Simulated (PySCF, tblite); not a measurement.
# COS: protonation

Aim: compute the protonation of COS (`O=C=S`).

Programs: tblite 0.8.0 and PySCF 2.14.0, with routines of our own; each step states its level. All values are computed. Atoms count from 0.

## 1. The starting structure

3 atoms, charge 0, multiplicity 1; geometry from: start built from the parent or by distance geometry.

## 2. Relaxing the molecule with GFN2-xTB

What the job is given:

```
{"job": {"kind": "relax", "xc": "GFN2-xTB", "basis": "xTB"}, "charge": 0, "multiplicity": 1}
O     -1.351300     0.115500    -0.005300
C     -0.140000     0.105500    -0.023000
S      1.514200     0.084300     0.003200
```

Launch:

```bash
$ OMP_NUM_THREADS=1 python redox_run.py task.json out
```

One launch serves the whole session: the jobs run in the order shown.

Log:

```text
step      E/eV     max force
  0    -256.75186    5.327
  1    -257.13534    5.085
  2    -256.94087    8.704
  3    -257.22883    0.867
  4    -257.23628    0.351
  5    -257.23690    0.066
  6    -257.23697    0.056
  7    -257.23717    0.003
```

Relaxation path: (the energy doesn't fall at every step)

```csv
step,energy from step 0 (eV),largest force (eV/Å)
0,0.0000,5.3266
1,-0.3835,5.0854
2,-0.1890,8.7045
3,-0.4770,0.8672
4,-0.4844,0.3513
5,-0.4850,0.0663
6,-0.4851,0.0559
7,-0.4853,0.0030
```

Close pairs (by a distance rule), those that changed most:

```csv
bond,before (Å),after (Å),change (Å)
C1–S2,1.655,1.539,-0.116
O0–C1,1.211,1.154,-0.057
```

The next job starts from the end point, and lists it.

## 3. Harmonic vibrations with GFN2-xTB

What the job is given:

```
{"job": {"kind": "ir", "xc": "GFN2-xTB", "basis": "xTB"}, "charge": 0, "multiplicity": 1}
O     -1.274504     0.115830    -0.012991
C     -0.120506     0.103181    -0.008827
S      1.417972     0.086319    -0.003288
```

Log:

```text
mode    cm-1     km/mol
  1     430.0     22.77
  2     430.0     22.78
  3     952.3      1.08
  4    2197.6    936.61
ZPE 23.985  H(298)-E 34.255  G(298)-E -35.311 kJ/mol  S 233.33 J/(mol K)
```

Which atoms move in the most intense modes:

```csv
cm⁻¹,km/mol,atoms
430,22.8,"C1 76 %, O0 19 %"
430,22.8,"C1 76 %, O0 19 %"
952,1.1,"O0 45 %, S2 45 %"
2198,936.6,"C1 70 %, O0 28 %"
```

## 4. Optimising the geometry at PBE0-D3(BJ)/def2-SVP

What the job is given:

```
{"job": {"xc": "PBE0", "basis": "def2-SVP", "d3": "d3bj", "grid": 1, "kind": "geom"}, "charge": 0, "multiplicity": 1}
O     -1.274504     0.115830    -0.012991
C     -0.120506     0.103181    -0.008827
S      1.417972     0.086319    -0.003288
```

Log:

```text
step   0  E = -511.06716799  max force = 0.026968
step   1  E = -511.06781039  max force = 0.002890
step   2  E = -511.06781391  max force = 0.000105
optimisation converged
```

It took 1.5 s on 1 thread of Arm Neoverse V1, shared host.

Relaxation path:

```csv
step,energy from step 0 (eV),largest force component (eV/Å)
0,0.0000,1.3868
1,-0.0175,0.1486
2,-0.0176,0.0054
```

Close pairs (by a distance rule), those that changed most:

```csv
bond,before (Å),after (Å),change (Å)
C1–S2,1.539,1.564,+0.025
O0–C1,1.154,1.156,+0.002
```

The final coordinates are the input of the step that follows.

```csv
at the end point,value
point group (found at 0.08 Å tolerance),Cinfv
"rotational constants (GHz, main isotopes)","6.088, 6.088"
dipole moment (D),0.54
```

## 5. Harmonic vibrations (COS): PBE0-D3(BJ)/def2-SVP

What the job is given:

```
{"job": {"xc": "PBE0", "basis": "def2-SVP", "d3": "d3bj", "grid": 2, "kind": "hessian"}, "charge": 0, "multiplicity": 1}
O     -1.285176     0.115596    -0.012499
C     -0.128888     0.103038    -0.008365
S      1.434642     0.086036    -0.002770
```

Log:

```text
coarse grid: 3800 points
cycle   1  E = -510.9323874417  dE =  4.994e-01  |g| = 6.239e-01  |ddm| = 2.261e+00
cycle   2  E = -510.5979369464  dE =  3.345e-01  |g| = 1.467e+00  |ddm| = 1.227e+00
cycle   3  E = -511.0001041919  dE = -4.022e-01  |g| = 1.815e-01  |ddm| = 9.455e-01
cycle   4  E = -511.0087603909  dE = -8.656e-03  |g| = 6.988e-02  |ddm| = 2.623e-01
cycle   5  E = -511.0101482223  dE = -1.388e-03  |g| = 8.157e-03  |ddm| = 7.266e-02
cycle   6  E = -511.0101645304  dE = -1.631e-05  |g| = 1.550e-03  |ddm| = 8.872e-03
cycle   7  E = -511.0101651631  dE = -6.327e-07  |g| = 6.051e-05  |ddm| = 1.719e-03
final grid: 34168 points
cycle   8  E = -511.0678012338  dE =  3.897e-06  |g| = 9.529e-03  |ddm| = 1.779e-02
cycle   9  E = -511.0677581297  dE =  4.310e-05  |g| = 1.776e-02  |ddm| = 1.704e-02
cycle  10  E = -511.0678183117  dE = -6.018e-05  |g| = 1.626e-03  |ddm| = 1.108e-02
cycle  11  E = -511.0678189035  dE = -5.918e-07  |g| = 6.658e-04  |ddm| = 2.191e-03
cycle  12  E = -511.0678190323  dE = -1.288e-07  |g| = 2.305e-05  |ddm| = 6.857e-04
cycle  13  E = -511.0678190324  dE = -1.073e-10  |g| = 4.773e-06  |ddm| = 2.118e-05
cycle  14  E = -511.0678190324  dE = -4.206e-12  |g| = 2.368e-07  |ddm| = 5.346e-06
converged SCF energy = -511.0678190324

mode    cm-1
  1     526.2
  2     526.2
  3     911.6
  4    2198.8
ZPE 24.899  H(298)-E 34.791  G(298)-E -34.196 kJ/mol  S 231.38 J/(mol K)
```

Wall time 5.1 s (1 thread of Arm Neoverse V1, shared host); peak memory 0.56 GiB.

Zero-point energy 24.90 kJ/mol (xTB gave 23.98).

## 6. Single point (COS): M06-2X/def2-TZVP

Geometry: PBE0-D3(BJ)/def2-SVP.

What the job is given:

```
{"job": {"kind": "sp", "xc": "M06-2X", "basis": "def2-TZVP", "grid": 3}, "charge": 0, "multiplicity": 1}
O     -1.285176     0.115596    -0.012499
C     -0.128888     0.103038    -0.008365
S      1.434642     0.086036    -0.002770
```

Log:

```text
coarse grid: 16680 points
cycle   1  E = -511.4557961297  dE =  5.562e-01  |g| = 6.356e-01  |ddm| = 1.789e+00
cycle   2  E = -511.3181536291  dE =  1.376e-01  |g| = 1.119e+00  |ddm| = 7.265e-01
cycle   3  E = -511.5372972710  dE = -2.191e-01  |g| = 8.925e-02  |ddm| = 4.521e-01
cycle   4  E = -511.5387232698  dE = -1.426e-03  |g| = 5.546e-02  |ddm| = 9.236e-02
cycle   5  E = -511.5394501676  dE = -7.269e-04  |g| = 6.135e-03  |ddm| = 3.587e-02
cycle   6  E = -511.5394585605  dE = -8.393e-06  |g| = 1.400e-03  |ddm| = 5.371e-03
final grid: 47080 points
cycle   7  E = -511.5392641809  dE = -3.955e-06  |g| = 2.423e-03  |ddm| = 1.144e-02
cycle   8  E = -511.5392639171  dE =  2.638e-07  |g| = 2.618e-03  |ddm| = 2.942e-03
cycle   9  E = -511.5392648880  dE = -9.708e-07  |g| = 7.409e-04  |ddm| = 1.346e-03
cycle  10  E = -511.5392649892  dE = -1.013e-07  |g| = 1.124e-04  |ddm| = 4.878e-04
cycle  11  E = -511.5392649913  dE = -2.091e-09  |g| = 5.806e-05  |ddm| = 9.928e-05
converged SCF energy = -511.5392649913
```

Wall time 2.7 s (1 thread of Arm Neoverse V1, shared host).

Orbitals, density, ELF and potential are computed afterwards from the orbital file.

Frontier orbitals at M06-2X/def2-TZVP, with the share of their density that lies nearest to each atom:

```csv
orbital,energy (eV),lies on
HOMO,-9.81,S2 71 %; O0 18 %; C1 11 %
LUMO,0.15,C1 46 %; S2 33 %; O0 21 %
```

ELF in a plane through or near 3 of the atoms.

Ten even steps from '0' (0.00) to '9' (0.91):
```
0000000000000000000000000000
0000000000000000001100000000
0000000000000000233321000000
0000000000000012456764200000
0000000111100013567875310000
0000002344321235689997520000
0000014677654466789999741000
0000036899877688776899752000
0000147998787279612169852000
0000158994184749456728852000
0000158985283749456728852000
0000147997787279612169852000
0000036899877688776899752000
0000014677654466789999741000
0000001344321235689997520000
0000000111100013567875310000
0000000000000012456664200000
0000000000000000233321000000
0000000000000000001100000000
0000000000000000000000000000
```
The map spans 8.1 Å across and 5.2 Å up, centred on the molecule. Atoms in the plane (x, y in Å): O0 (-1.3, 0.0), C1 (-0.1, 0.0), S2 (1.4, 0.0).

log10 of the density (e/Å³) in the same plane.

Values, 10 rows by 14 columns:
```
-4.0 -4.0 -4.0 -4.0 -3.9 -3.8 -3.5 -3.1 -2.9 -2.8 -2.9 -3.2 -3.8 -4.0
-4.0 -4.0 -3.9 -3.2 -2.7 -2.6 -2.5 -2.2 -2.0 -1.9 -2.0 -2.4 -3.0 -3.8
-4.0 -4.0 -3.1 -2.4 -1.9 -1.7 -1.7 -1.5 -1.3 -1.2 -1.3 -1.8 -2.5 -3.4
-4.0 -3.5 -2.4 -1.4 -0.7 -0.5 -0.6 -0.6 -0.4 -0.3 -0.5 -1.1 -2.0 -3.0
-4.0 -3.2 -2.0 -0.7  0.4  0.6  0.2  0.2  0.1  1.0  0.0 -0.7 -1.7 -2.8
-4.0 -3.1 -1.9 -0.6  0.7  1.5  0.5  0.5  0.2  2.1  0.2 -0.6 -1.7 -2.7
-4.0 -3.3 -2.2 -1.1 -0.1  0.1 -0.1 -0.2 -0.1  0.1 -0.2 -0.9 -1.8 -2.8
-4.0 -3.9 -2.8 -1.9 -1.3 -1.1 -1.2 -1.1 -0.9 -0.7 -0.9 -1.5 -2.3 -3.1
-4.0 -4.0 -3.4 -2.6 -2.2 -2.0 -2.0 -1.8 -1.5 -1.4 -1.6 -2.0 -2.7 -3.5
-4.0 -4.0 -4.0 -3.8 -3.3 -3.2 -3.1 -2.7 -2.4 -2.3 -2.5 -2.8 -3.4 -4.0
```
The map spans 8.1 Å across and 5.2 Å up, centred on the molecule. Atoms in the plane (x, y in Å): O0 (-1.3, 0.0), C1 (-0.1, 0.0), S2 (1.4, 0.0).

On the surface of density 0.002 e/bohr³ the electrostatic potential runs from -0.56 V near O0 to 0.98 V near S2.

## 7. Relaxing the molecule with GFN2-xTB

This step treats CHOS+, `OC#[S+]`.

What the job is given:

```
{"job": {"kind": "relax", "xc": "GFN2-xTB", "basis": "xTB"}, "charge": 1, "multiplicity": 1}
O     -1.268900     0.109500    -0.017800
C     -0.139600     0.111700    -0.031400
S      1.452100     0.078400     0.000400
H     -2.274300     0.206000    -0.064000
```

Log:

```text
step      E/eV     max force
  0    -256.16566   10.804
  1    -254.73178   20.412
  2    -256.51380    3.053
  3    -256.57294    2.260
  4    -256.60173    0.600
  5    -256.61151    0.484
  6    -256.62251    0.711
  7    -256.65925    1.213
  8    -256.60650    5.644
  9    -256.68505    1.833
 10    -256.69871    2.486
 11    -256.68984    3.697
 12    -256.69693    2.768
 13    -256.69401    3.032
 14    -256.70271    2.351
 15    -256.70864    1.992
 16    -256.72672    1.385
 17    -256.76014    1.112
 18    -256.78574    1.000
 19    -256.80132    0.657
 20    -256.81981    0.611
 21    -256.84792    0.838
 22    -256.86440    0.673
 23    -256.87083    0.405
 24    -256.87401    0.050
 25    -256.87414    0.027
 26    -256.87416    0.022
 27    -256.87419    0.011
 28    -256.87420    0.005
```

Relaxation path: (the energy doesn't fall at every step)

```csv
step,energy from step 0 (eV),largest force (eV/Å)
0,0.0000,10.8040
1,1.4339,20.4122
2,-0.3481,3.0527
3,-0.4073,2.2595
4,-0.4361,0.5996
5,-0.4459,0.4837
6,-0.4568,0.7105
7,-0.4936,1.2133
8,-0.4408,5.6442
9,-0.5194,1.8327
10,-0.5331,2.4863
11,-0.5242,3.6975
12,-0.5313,2.7683
13,-0.5283,3.0325
14,-0.5371,2.3506
15,-0.5430,1.9923
16,-0.5611,1.3848
17,-0.5945,1.1118
18,-0.6201,0.9997
19,-0.6357,0.6568
20,-0.6542,0.6111
21,-0.6823,0.8384
22,-0.6987,0.6727
23,-0.7052,0.4051
24,-0.7083,0.0505
25,-0.7085,0.0266
26,-0.7085,0.0220
27,-0.7085,0.0107
28,-0.7085,0.0052
```

Close pairs (by a distance rule), those that changed most:

```csv
bond,before (Å),after (Å),change (Å)
O0–C1,1.129,1.223,+0.094
C1–S2,1.592,1.507,-0.085
O0–H3,1.011,0.980,-0.031
```

The final coordinates are the input of the step that follows.

## 8. Infrared spectrum with GFN2-xTB

What the job is given:

```
{"job": {"kind": "ir", "xc": "GFN2-xTB", "basis": "xTB"}, "charge": 1, "multiplicity": 1}
O     -1.344212    -0.173604     0.115408
C     -0.150549     0.066683     0.001528
S      1.348272     0.208449    -0.064757
H     -2.084254     0.404036    -0.164957
```

Log:

```text
mode    cm-1     km/mol
  1     376.9     27.39
  2     398.2      4.30
  3     849.4    446.72
  4     942.7    153.27
  5    1943.7    730.41
  6    3209.8    427.12
ZPE 46.180  H(298)-E 58.079  G(298)-E -17.357 kJ/mol  S 253.02 J/(mol K)
```

The strongest bands and the atoms that carry them (share of the mass-weighted mode):

```csv
cm⁻¹,km/mol,atoms
377,27.4,"C1 70 %, H3 13 %"
398,4.3,"C1 74 %, O0 10 %"
849,446.7,"H3 79 %, O0 11 %"
943,153.3,"O0 55 %, S2 38 %"
1944,730.4,"C1 77 %, O0 17 %"
3210,427.1,H3 94 %
```

## 9. Optimising the geometry at PBE0-D3(BJ)/def2-SVP

This step treats CHOS+, `OC#[S+]`.

What the job is given:

```
{"job": {"xc": "PBE0", "basis": "def2-SVP", "d3": "d3bj", "grid": 1, "kind": "geom"}, "charge": 1, "multiplicity": 1}
O     -1.344212    -0.173604     0.115408
C     -0.150549     0.066683     0.001528
S      1.348272     0.208449    -0.064757
H     -2.084254     0.404036    -0.164957
```

Log:

```text
step   0  E = -511.30381974  max force = 0.006645
step   1  E = -511.30283001  max force = 0.011775
step   2  E = -511.30397080  max force = 0.005552
step   3  E = -511.30432852  max force = 0.000420
step   4  E = -511.30432981  max force = 0.000113
optimisation converged
```

Wall time 3.1 s (1 thread of Arm Neoverse V1, shared host).

Along the way: (the energy doesn't fall at every step)

```csv
step,energy from step 0 (eV),largest force component (eV/Å)
0,0.0000,0.3417
1,0.0269,0.6055
2,-0.0041,0.2855
3,-0.0138,0.0216
4,-0.0139,0.0058
```

Close pairs (by a distance rule), those that changed most:

```csv
bond,before (Å),after (Å),change (Å)
O0–H3,0.980,0.985,+0.005
O0–C1,1.223,1.227,+0.004
C1–S2,1.507,1.504,-0.003
```

The end geometry stands in the next job.

```csv
at the end point,value
"rotational constants (GHz, main isotopes)","799.2, 5.758, 5.716"
```

## 10. Harmonic vibrations (CHOS+, OC#[S+]): PBE0-D3(BJ)/def2-SVP

What the job is given:

```
{"job": {"xc": "PBE0", "basis": "def2-SVP", "d3": "d3bj", "grid": 2, "kind": "hessian"}, "charge": 1, "multiplicity": 1}
O      0.231969    -0.063386     0.314459
C     -0.899464    -0.049132    -0.159261
S     -2.286533    -0.157455    -0.730956
H      0.724704     0.776390     0.462815
```

Log:

```text
coarse grid: 4416 points
cycle   1  E = -511.1836488682  dE =  9.394e-01  |g| = 5.153e-01  |ddm| = 2.352e+00
cycle   2  E = -511.0357038308  dE =  1.479e-01  |g| = 9.502e-01  |ddm| = 1.056e+00
cycle   3  E = -511.2400684639  dE = -2.044e-01  |g| = 1.759e-01  |ddm| = 8.003e-01
cycle   4  E = -511.2462032174  dE = -6.135e-03  |g| = 9.026e-02  |ddm| = 2.324e-01
cycle   5  E = -511.2483016287  dE = -2.098e-03  |g| = 6.152e-03  |ddm| = 7.256e-02
cycle   6  E = -511.2483110548  dE = -9.426e-06  |g| = 1.005e-03  |ddm| = 7.796e-03
final grid: 39536 points
cycle   7  E = -511.3043292394  dE =  4.966e-07  |g| = 8.341e-03  |ddm| = 1.582e-02
cycle   8  E = -511.3042890029  dE =  4.024e-05  |g| = 1.524e-02  |ddm| = 1.680e-02
cycle   9  E = -511.3043423418  dE = -5.334e-05  |g| = 2.522e-03  |ddm| = 1.286e-02
cycle  10  E = -511.3043440297  dE = -1.688e-06  |g| = 2.436e-04  |ddm| = 2.284e-03
cycle  11  E = -511.3043440439  dE = -1.420e-08  |g| = 3.016e-05  |ddm| = 2.660e-04
cycle  12  E = -511.3043440442  dE = -2.930e-10  |g| = 7.497e-06  |ddm| = 4.218e-05
cycle  13  E = -511.3043440442  dE = -1.728e-11  |g| = 9.669e-07  |ddm| = 9.949e-06
converged SCF energy = -511.3043440442

mode    cm-1
  1     432.4
  2     474.4
  3     940.5
  4     962.6
  5    2001.0
  6    3614.4
ZPE 50.395  H(298)-E 61.918  G(298)-E -13.077 kJ/mol  S 251.54 J/(mol K)
```

Wall time 8.1 s (1 thread of Arm Neoverse V1, shared host); peak memory 0.69 GiB.

Zero-point energy 50.40 kJ/mol (xTB gave 46.18).

(Part 1 of 3 ends here.)
